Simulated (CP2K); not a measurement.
# C3H3N (acrylonitrile): HF/STO-3G, part 2 of 2

CP2K 2026.2.

### 3 The doublet cation at the same level

mol.inp reads:

```
&FORCE_EVAL
 METHOD QUICKSTEP
 &DFT
  BASIS_SET_FILE_NAME ./sto_3g.basis
  POTENTIAL_FILE_NAME POTENTIAL
  CHARGE 1
  MULTIPLICITY 2
  UKS T
  ! Quickstep
  &QS
   METHOD GAPW
   EPS_DEFAULT 1.0E-10
  &END QS
  &MGRID
   CUTOFF 280
   REL_CUTOFF 50
   NGRIDS 4
  &END MGRID
  ! no periodic images
  &POISSON
   PERIODIC NONE
   POISSON_SOLVER MULTIPOLE
  &END POISSON
  ! SCF settings
  &SCF
   SCF_GUESS ATOMIC
   EPS_SCF 1.0E-06
   MAX_SCF 30
   &OT
    MINIMIZER CG
    PRECONDITIONER FULL_SINGLE_INVERSE
   &END OT
   &OUTER_SCF
    EPS_SCF 1.0E-06
    MAX_SCF 10
   &END OUTER_SCF
  &END SCF
  &XC
   &XC_FUNCTIONAL NONE
   &END XC_FUNCTIONAL
   &HF
    FRACTION 1
    &SCREENING
     EPS_SCHWARZ 1.0E-10
    &END SCREENING
    &MEMORY
     MAX_MEMORY 1050
    &END MEMORY
   &END HF
  &END XC
  &PRINT
   &MOMENTS
    PERIODIC F
    REFERENCE COM
    MAX_MOMENT 1
   &END MOMENTS
   &MO_CUBES
    NLUMO 5
    NHOMO -1
    WRITE_CUBE F
   &END MO_CUBES
   &LOWDIN ON
   &END LOWDIN
   &HIRSHFELD OFF
   &END HIRSHFELD
  &END PRINT
 &END DFT
 ! structure
 &SUBSYS
  ! box in angstrom
  &CELL
   ABC 9.4 11.4 8.9
   PERIODIC NONE
  &END CELL
  &COORD
   UNIT bohr
   C     -1.0220395     1.5676223    -0.6624624
   C      0.7021844     0.1988370     0.5469056
   C      0.7810616    -2.4866528     0.4135288
   N      0.8789494    -4.6595922     0.3314202
   H     -2.4653934     0.6929437    -1.8203732
   H     -1.0213970     3.6082620    -0.5149693
   H      2.1466344     1.0785612     1.7059503
  &END COORD
  &TOPOLOGY
   &CENTER_COORDINATES
   &END CENTER_COORDINATES
  &END TOPOLOGY
  &KIND C
   BASIS_SET STO-3G
   POTENTIAL ALL
   LEBEDEV_GRID 194
   RADIAL_GRID 100
  &END KIND
  &KIND N
   BASIS_SET STO-3G
   POTENTIAL ALL
   LEBEDEV_GRID 194
   RADIAL_GRID 100
  &END KIND
  &KIND H
   BASIS_SET STO-3G
   POTENTIAL ALL
   LEBEDEV_GRID 194
   RADIAL_GRID 100
  &END KIND
 &END SUBSYS
&END FORCE_EVAL
&GLOBAL
 PROJECT_NAME mol
 RUN_TYPE ENERGY
 PRINT_LEVEL MEDIUM
&END GLOBAL
```

The run is started by

```
$ OMP_NUM_THREADS=1 cp2k.psmp -i mol.inp > mol.out 2>&1
```

What it wrote:

```text
CP2K| version string:                                       CP2K version 2026.2
 CP2K| Input file name                                                   mol.inp

 GLOBAL| Basis set file name                                      ./sto_3g.basis
 GLOBAL| Potential file name                                           POTENTIAL
 GLOBAL| Coordinate file name                                      __STD_INPUT__
 GLOBAL| Method name                                                        CP2K
 GLOBAL| Project name                                                        mol
 GLOBAL| Run type                                                         ENERGY
 GLOBAL| FFT library                                                       FFTW3
 GLOBAL| Diagonalization library                                       ScaLAPACK
 GLOBAL| Global print level                                               MEDIUM
 GLOBAL| Total number of message passing processes                             1
 GLOBAL| Number of threads for this process                                    1
 GLOBAL| CPU model name                                                  UNKNOWN

 CELL| Volume [angstrom^3]:                                           953.724000
 CELL| Vector a [angstrom]:       9.400     0.000     0.000   |a| =     9.400000
 CELL| Vector b [angstrom]:       0.000    11.400     0.000   |b| =    11.400000
 CELL| Vector c [angstrom]:       0.000     0.000     8.900   |c| =     8.900000
 CELL| Angle (b,c), alpha [degree]:                                    90.000000
 CELL| Angle (a,c), beta  [degree]:                                    90.000000
 CELL| Angle (a,b), gamma [degree]:                                    90.000000
 CELL| Numerically orthorhombic:                                             YES
 CELL| Periodicity                                                          NONE

 GENERATE|  Preliminary Number of Bonds generated:                             0
 GENERATE|  Achieved consistency in connectivity generation.

 PW_GRID| Information for grid number                                          1
 PW_GRID| Cutoff [a.u.]                                                     24.5
 PW_GRID| spherical cutoff:                                                   NO
 PW_GRID|   Bounds   1              0      49                Points:          50
 PW_GRID|   Bounds   2              0      49                Points:          50
 PW_GRID|   Bounds   3              0      49                Points:          50
 PW_GRID| Volume element (a.u.^3)  0.5149E-01     Volume (a.u.^3)      6436.0487
 PW_GRID| Grid span                                                    HALFSPACE

 DFT| Spin unrestricted (spin-polarized) Kohn-Sham calculation               UKS
 DFT| Multiplicity                                                             2
 DFT| Number of spin states                                                    2
 DFT| Charge                                                                   1
 DFT| Self-interaction correction (SIC)                                       NO
 DFT| Cutoffs: density                                              1.000000E-10
 DFT|          gradient                                             1.000000E-10
 DFT|          tau                                                  1.000000E-10
 DFT|          cutoff_smoothing_range                               0.000000E+00
 DFT| XC density smoothing                                                  NONE
 DFT| XC derivatives                                                          PW

 FUNCTIONAL| NO EXCHANGE-CORRELATION FUNCTIONAL USED.

[... 240 lines left out ...]
  Decoupling Energy:                                               0.0884421314
[... 11 lines left out ...]
  Decoupling Energy:                                               0.0873764476
[... 11 lines left out ...]
  Decoupling Energy:                                               0.0870569614
[... 11 lines left out ...]
  Decoupling Energy:                                               0.0861978704
[... 11 lines left out ...]
  Decoupling Energy:                                               0.0866837435
[... 11 lines left out ...]
  Decoupling Energy:                                               0.0867570619
[... 11 lines left out ...]
  Decoupling Energy:                                               0.0868256715
[... 11 lines left out ...]
  Decoupling Energy:                                               0.0868251908
[... 11 lines left out ...]
  Decoupling Energy:                                               0.0869265767
[... 11 lines left out ...]
  Decoupling Energy:                                               0.0869638178
[... 23 lines left out ...]
  Total energy:                                              -167.31134801233048
[... 21 lines left out ...]
  Decoupling Energy:                                               0.0870188489
[... 11 lines left out ...]
  Decoupling Energy:                                               0.0871579879
[... 11 lines left out ...]
  Decoupling Energy:                                               0.0870488844
[... 11 lines left out ...]
  Decoupling Energy:                                               0.0872141139
[... 11 lines left out ...]
  Decoupling Energy:                                               0.0871824043
[... 11 lines left out ...]
  Decoupling Energy:                                               0.0871794433
[... 11 lines left out ...]
  Decoupling Energy:                                               0.0871905368
[... 11 lines left out ...]
  Decoupling Energy:                                               0.0871829982
[... 11 lines left out ...]
  Decoupling Energy:                                               0.0872010324
[... 11 lines left out ...]
  Decoupling Energy:                                               0.0871941123
[... 23 lines left out ...]
  Total energy:                                              -167.32647726923079
[... 21 lines left out ...]
  Decoupling Energy:                                               0.0871823554
[... 11 lines left out ...]
  Decoupling Energy:                                               0.0871927157
[... 11 lines left out ...]
  Decoupling Energy:                                               0.0871897482
[... 11 lines left out ...]
  Decoupling Energy:                                               0.0871904686
[... 11 lines left out ...]
  Decoupling Energy:                                               0.0871906322
[... 11 lines left out ...]
  Decoupling Energy:                                               0.0871908060
[... 11 lines left out ...]
  Decoupling Energy:                                               0.0871908934
[... 11 lines left out ...]
  Decoupling Energy:                                               0.0871906582
[... 11 lines left out ...]
  Decoupling Energy:                                               0.0871905650
[... 11 lines left out ...]
  Decoupling Energy:                                               0.0871907637
[... 23 lines left out ...]
  Total energy:                                              -167.32649218552552
[... 21 lines left out ...]
  Decoupling Energy:                                               0.0871907259
[... 11 lines left out ...]
  Decoupling Energy:                                               0.0871906117
[... 11 lines left out ...]
  Decoupling Energy:                                               0.0871906989
[... 11 lines left out ...]
  Decoupling Energy:                                               0.0871906145
[... 11 lines left out ...]
  Decoupling Energy:                                               0.0871906362
[... 12 lines left out ...]
  *** SCF run converged in    17 steps ***
[... 8 lines left out ...]
  Overlap energy of the core charge distribution:               0.00003888367219
  Self energy of the core charge distribution:               -139.36923847694638
  Core Hamiltonian energy:                                    -27.18926044144659
  Hartree energy:                                              56.55015597203899
  Exchange-correlation energy:                                  0.00000000000000
  Hartree-Fock Exchange energy:                               -22.80696139000285

  GAPW| Exc from hard and soft atomic rho1:                     0.00000000000000
  GAPW| local Eh = 1 center integrals:                        -34.51122673988336

  Total energy:                                              -167.32649219256803

  outer SCF iter =    4 RMS gradient =   0.79E-06 energy =       -167.3264921926
  outer SCF loop converged in   4 iterations or  210 steps

  Integrated spin density:                                          1.0000000899
  Integrated absolute spin density:                                 2.2305903442
  Ideal and single determinant S**2 :                    0.750000       0.958214

 !-----------------------------------------------------------------------------!
                     Mulliken Population Analysis

 #  Atom  Element  Kind  Atomic population (alpha,beta) Net charge  Spin moment
       1     C        1         3.230852     2.684996     0.084151     0.545856
       2     C        1         3.150416     2.745958     0.103626     0.404458
       3     C        1         2.567320     3.273350     0.159330    -0.706030
       4     N        2         3.920533     3.052578     0.026889     0.867956
       5     H        3         0.378442     0.415889     0.205669    -0.037447
       6     H        3         0.376849     0.414578     0.208573    -0.037729
       7     H        3         0.375588     0.412651     0.211761    -0.037063
 # Total charge and spin       14.000000    13.000000     1.000000     1.000000

 !-----------------------------------------------------------------------------!

 LOWDIN POPULATION ANALYSIS

 #  Atom  Element  Kind  Atomic population (alpha,beta) Net charge  Spin moment
       1     C        1         3.154598     2.634238     0.211164     0.520360
       2     C        1         3.094258     2.722834     0.182908     0.371425
       3     C        1         2.647617     3.266552     0.085832    -0.618935
       4     N        2         3.856943     3.047985     0.095073     0.808958
       5     H        3         0.416789     0.443454     0.139757    -0.026665
       6     H        3         0.415621     0.442432     0.141948    -0.026811
       7     H        3         0.414175     0.442507     0.143318    -0.028332
 # Total charge and spin       14.000000    13.000000     1.000000     1.000000

 ELECTRIC/MAGNETIC MOMENTS
  Reference Point [Bohr]              9.35204185     10.00630734      8.60946657
  Charges
    Electronic=    -27.00000000    Core=    28.00000000    Total=     1.00000000
  Dipoles are based on the traditional operator.
  Dipole moment [Debye]
    X= -0.1110446E+01 Y=  0.5708545E+01 Z= -0.4313485E+00  Total=      5.8315206

  Eigenvalues of the occupied subspace spin            1
 ---------------------------------------------
     -15.71320858    -11.48697703    -11.47375446    -11.37567226
      -1.49456289     -1.40813300     -1.14319761     -0.99893241
      -0.93409393     -0.83529507     -0.79786485     -0.76753279
      -0.72073806     -0.70584810
 Fermi Energy [eV] :  -19.207104

  Eigenvalues of the occupied subspace spin            2
 ---------------------------------------------
     -15.69377685    -11.47776330    -11.46214053    -11.39265773
      -1.44475678     -1.33795366     -1.12630162     -0.99205924
      -0.92455846     -0.83343220     -0.72401144     -0.71046194
      -0.69397801
 Fermi Energy [eV] :  -18.884102

  Using OT eigensolver for additional unoccupied orbitals spin            1
  Lowest Eigenvalues of the unoccupied subspace spin            1
 -----------------------------------------------------
 OT| Eigensolver reached convergence in 59 iterations
      -0.14397411      0.06666534      0.14446888      0.25728781
       0.32923709

  Using OT eigensolver for additional unoccupied orbitals spin            2
  Lowest Eigenvalues of the unoccupied subspace spin            2
 -----------------------------------------------------
 OT| Eigensolver reached convergence in 49 iterations
      -0.26865685      0.00791603      0.08274097      0.20509873
       0.24850636

 HOMO - LUMO gap [eV] :   15.289369
 HOMO - LUMO gap [eV] :   11.573577

 ENERGY| Total FORCE_EVAL ( QS ) energy [hartree]           -167.326492192568026

 MEMORY| Estimated peak process memory [MiB]                                 525

 -------------------------------------------------------------------------------
 ----                             MULTIGRID INFO                            ----
 -------------------------------------------------------------------------------
 count for grid        1:           1588          cutoff [a.u.]          140.00
 count for grid        2:            403          cutoff [a.u.]           46.67
 count for grid        3:            144          cutoff [a.u.]           15.56
 count for grid        4:              4          cutoff [a.u.]            5.19
 total gridlevel count  :           2139

 -------------------------------------------------------------------------------
 -                                                                             -
 -                                T I M I N G                                  -
 -                                                                             -
 -------------------------------------------------------------------------------
 SUBROUTINE                       CALLS  ASD         SELF TIME        TOTAL TIME
                                MAXIMUM       AVERAGE  MAXIMUM  AVERAGE  MAXIMUM
 CP2K                                 1  1.0    0.010    0.010   51.943   51.943
 qs_energies                          1  2.0    0.000    0.000   51.710   51.710
 scf_env_do_scf                       1  3.0    0.000    0.000   51.161   51.161
 scf_env_do_scf_inner_loop          210  4.0    0.013    0.013   50.196   50.196
 fft_wrap_pw1pw2                   3284  8.9    0.034    0.034   36.521   36.521
 fft_wrap_pw1pw2_140               1376  9.8    0.271    0.271   33.560   33.560
 qs_rho_update_rho_low              211  5.0    0.003    0.003   25.662   25.662
 calculate_rho_elec                 422  6.0    1.274    1.274   25.610   25.610
 qs_ks_update_qs_env                214  5.0    0.001    0.001   24.220   24.220
 rebuild_ks_matrix                  210  6.0    0.000    0.000   24.209   24.209
 qs_ks_build_kohn_sham_matrix       210  7.0    0.024    0.024   24.209   24.209
 density_rs2pw                      422  7.0    0.017    0.017   22.652   22.652
 fft3d_s                           3285 10.9   22.624   22.624   22.636   22.636
 pw_gather_s                       2113 10.5   10.723   10.723   10.723   10.723
 sum_up_and_integrate               107  8.0    0.001    0.001    8.724    8.724
 -------------------------------------------------------------------------------

 -------------------------------------------------------------------------------
```

Run time: 52 s. Hardware: 1 thread of Arm Neoverse V2, shared host; peak memory 0.51 GiB.

### 4 Results

The summary covers parts 1 to 2.

At HF/STO-3G:

```
                                          quantity          value
                       singlet C3H3N: total energy  -167.62776 Eh
                      singlet C3H3N: dipole moment         3.21 D
                        singlet C3H3N: HOMO energy       -9.16 eV
                        singlet C3H3N: LUMO energy        6.09 eV
                      singlet C3H3N: HOMO–LUMO gap       15.26 eV
                      doublet cation: total energy  -167.32649 Eh
doublet cation: HOMO energy (highest over α and β)      -18.88 eV
 doublet cation: LUMO energy (lowest over α and β)       -7.31 eV
                              doublet cation: ⟨S²⟩          0.958
vertical ionisation energy (to the doublet cation)       8.198 eV
```

What this shows: The vertical ionisation energy comes to 8.20 eV (189 kcal/mol). −ε(HOMO) before ionisation, 9.16 eV, is 0.97 eV above this ionisation energy. In a minimal basis such a difference can be off by several eV, whatever the method. ⟨S²⟩ (doublet cation) is 0.96 where a pure doublet has 0.75: the reference is spin-contaminated.
